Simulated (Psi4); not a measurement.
# AlHCl2 (SMILES [H][Al]([Cl])[Cl]), step by step, part 2 of 2

Psi4 1.11.

**3. The harmonic vibrations at CAM-B3LYP/def2-SVP (density fitting) (run 2)**

calc.inp

```
memory 1600 mb

molecule system {
  Al    -0.17707868    -0.29642055     0.00084471
  Cl     3.76537757    -0.28872370     0.02637113
  Cl    -2.03909575     3.17855903    -0.03059467
  H     -1.68872730    -2.82695469     0.00480368
  units au
}

set basis def2-SVP
set t 298.15
set rotational_symmetry_number 2

freq('cam-b3lyp')
print_variables()
```

Launch:

```
psi4 calc.inp calc.out -n 1
```

calc.out (excerpt; [...] marks lines left out):

```text
[...]
  Running in c1 symmetry.
[...]
  Nuclear repulsion =  164.914792531040320
[...]
  Multiplicity = 1
[...]
  Nalpha       = 24
  Nbeta        = 24
[...]
    Number of basis functions: 59
[...]
   @DF-RKS iter   1: -1163.19039146373552   -3.68842e-01   4.41485e-03 ADIIS/DIIS
[...]
   @DF-RKS iter   9: -1163.22453017769953   -1.02318e-11   6.90462e-09 DIIS
[...]
  @DF-RKS Final Energy: -1163.22453017769953
   => Energetics <=
    Nuclear Repulsion Energy =            164.9148235728332850
    One-Electron Energy =               -1937.0771633786762322
    Two-Electron Energy =                 666.7028260091612992
    DFT Exchange-Correlation Energy =     -57.7650163810177588
    Empirical Dispersion Energy =           0.0000000000000000
    VV10 Nonlocal Energy =                  0.0000000000000000
    Total Energy =                      -1163.2245301776995348
[...]
  -Total Gradient:
     Atom            X                  Y                   Z
    ------   -----------------  -----------------  -----------------
       1       -0.000081868356    -0.000133253283     0.000085512125
       2        0.000030498685    -0.000064985271    -0.000025129544
       3       -0.000070564731    -0.000006782248    -0.000026107846
       4       -0.000020123615    -0.000032758263    -0.000034814698
[...]
  ==> Harmonic Vibrational Analysis <==
[...]
  Freq [cm^-1]                 167.2544            472.2017            496.5957
[...]
  IR activ [km/mol]            10.1742             133.2601            44.7163
[...]
  Freq [cm^-1]                 604.7658            698.9171           2045.9442
[...]
  IR activ [km/mol]            40.6320             294.9459            117.2597
[...]
  Total E_0, Enthalpy at 0 [K]                                                        -1163.21431113 [Eh]
[...]
  Total H, Enthalpy at  298.15 [K]                                                    -1163.20917747 [Eh]
[...]
  Total G, Gibbs energy at  298.15 [K]                                                -1163.24180232 [Eh]
[...]
```

On the terminal:

```text
Warning: used thermodynamics relations inappropriate for low-frequency modes: ['167.2544' '472.2017' '496.5957' '604.7658']
```

It took 40 s on 1 thread of Intel Xeon 6975P-C (Granite Rapids), shared host; peak memory 0.37 GiB.

**4. A single-point energy at CCSD(T)/def2-TZVP (run 3)**

run.py

```python
import psi4

psi4.set_memory('1600 MB')
psi4.set_num_threads(1)
psi4.set_output_file('alcl2h.out', False)

mol = psi4.geometry("""
0 1
Al
Cl 1 2.086306
Cl 1 2.086299 2 118.07386
H 1 1.559835 3 120.96306 2 -179.99235
symmetry c1
""")

psi4.set_options(dict(reference='rhf', scf_type='pk', num_frozen_docc=15))

energy_value, wavefunction = psi4.energy("ccsd(t)/def2-TZVP", return_wfn=True)
print('E =', round(energy_value, 9))
```

Launch:

```
python run.py
```

alcl2h.out (excerpt; [...] marks lines left out):

```text
[...]
  Running in c1 symmetry.
[...]
  Nuclear repulsion =  164.914797990354799
[...]
  Multiplicity = 1
[...]
  Nalpha       = 24
  Nbeta        = 24
[...]
    Number of basis functions: 117
[...]
   @RHF iter   1: -1161.65286666158363   -5.41234e-01   2.42897e-03 ADIIS/DIIS
[...]
   @RHF iter  10: -1161.67995478224884   -1.11413e-11   5.79740e-09 DIIS
[...]
    Orbital Energies [Eh]
    ---------------------
    Doubly Occupied:
       1A   -104.829548     2A   -104.829546     3A    -58.543050
       4A    -10.559316     5A    -10.559312     6A     -8.025827
       7A     -8.025824     8A     -8.025131     9A     -8.025130
      10A     -8.025039    11A     -8.025037    12A     -4.954626
      13A     -3.270526    14A     -3.269085    15A     -3.267826
      16A     -1.096652    17A     -1.083516    18A     -0.604102
      19A     -0.526600    20A     -0.514038    21A     -0.490278
      22A     -0.473229    23A     -0.465129    24A     -0.461866
[...]
  @RHF Final Energy: -1161.67995478224884
   => Energetics <=
    Nuclear Repulsion Energy =            164.9147979903547991
    One-Electron Energy =               -1937.2890435428271303
    Two-Electron Energy =                 610.6942907702234606
    Total Energy =                      -1161.6799547822488421
[...]
 Multipole Moments:
 ------------------------------------------------------------------------------------
     Multipole            Electronic (a.u.)      Nuclear  (a.u.)        Total (a.u.)
 ------------------------------------------------------------------------------------
 L = 1.  Multiply by 2.5417464519 to convert [e a0] to [Debye]
 Dipole X            :         -0.0002842            0.0001708           -0.0001134
 Dipole Y            :          1.3706761           -1.7672382           -0.3965621
 Dipole Z            :          0.8223713           -1.0603163           -0.2379450
 Magnitude           :                                                    0.4624709
[...]
      * MP2 total energy                      = -1162.118589014189411
[...]
      * CCSD total energy                     = -1162.160399575033352
[...]
      * CCSD(T) total energy                  = -1162.179658115358961
```

The script printed:

```text
E = -1162.179658115
```

It took 31 s on 1 thread of Intel Xeon 6975P-C (Granite Rapids), shared host; peak memory 1.3 GiB.

**5. Summary of results**

What follows sums up all 2 parts.

```
                                                                            quantity             value
                                  run 1, CAM-B3LYP/def2-SVP: total energy at the end    -1163.22453 Eh
                                            run 1, CAM-B3LYP/def2-SVP: dipole moment            1.06 D
                                              run 1, CAM-B3LYP/def2-SVP: HOMO energy         -10.48 eV
                                              run 1, CAM-B3LYP/def2-SVP: LUMO energy          -0.31 eV
                                            run 1, CAM-B3LYP/def2-SVP: HOMO–LUMO gap          10.17 eV
                               run 2, CAM-B3LYP/def2-SVP: lowest harmonic wavenumber          167 cm⁻¹
                              run 2, CAM-B3LYP/def2-SVP: highest harmonic wavenumber         2046 cm⁻¹
                                        run 2, CAM-B3LYP/def2-SVP: zero-point energy       26.8 kJ/mol
run 2, CAM-B3LYP/def2-SVP: ideal-gas entropy at 298.15 K (symmetry number 2 as used)  68.7 cal/(mol K)
                                              run 3, CCSD(T)/def2-TZVP: total energy    -1162.17966 Eh
                       run 3, CCSD(T)/def2-TZVP: HOMO energy (Hartree–Fock orbitals)         -12.57 eV
                       run 3, CCSD(T)/def2-TZVP: LUMO energy (Hartree–Fock orbitals)           1.33 eV
                     run 3, CCSD(T)/def2-TZVP: HOMO–LUMO gap (Hartree–Fock orbitals)          13.90 eV
              run 3, CCSD(T)/def2-TZVP: correlation energy (15 core orbitals frozen)        -499.7 mEh
                                            run 3, CCSD(T)/def2-TZVP: (T) correction        -19.26 mEh
                                             run 3, CCSD(T)/def2-TZVP: T1 diagnostic             0.008
```

In words: The optimisation (run 1, CAM-B3LYP/def2-SVP) took 8 steps and changed the energy by -0.112 eV. All 6 modes (run 2, CAM-B3LYP/def2-SVP) are real, so the shape is a minimum at this level. The triples (run 3, CCSD(T)/def2-TZVP) make up 3.9 % of the correlation energy.
